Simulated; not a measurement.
For C (R-3m, No. 166, 8 atoms in the primitive cell, a and c of the hexagonal cell; start mp-569416; stacked graphite-like layers, another form than the element's usual one), LDA (plane waves, PAW) gives:

- lattice parameter a = 2.445 Å
- lattice parameter c = 40.673 Å

Task: What does PBEsol (plane waves, PAW) give for the same quantities?

Result: 
- lattice constant a: 2.459 Å (rises by 0.6 %)
- lattice parameter c: 44.707 Å (rises by 9.9 %)

Changes are worked out from the printed values.

Unless a cell is named, each level is at its own relaxed cell (LDA 8.77, PBEsol 9.75 Å³/atom).

Caveats: neither level has a dispersion correction, though dispersion holds the layers together, so c is far less certain than a; the relaxation could not lower the start's symmetry, so the cell can be a saddle point above a distorted one (LDA, PBEsol). The program's density-functional and Hartree–Fock values are scalar-relativistic unless marked +SOC, with PAW data made under PBE.

A start named mp-… is a Materials Project structure, which need not be a measured phase.

The program is a first-principles code.
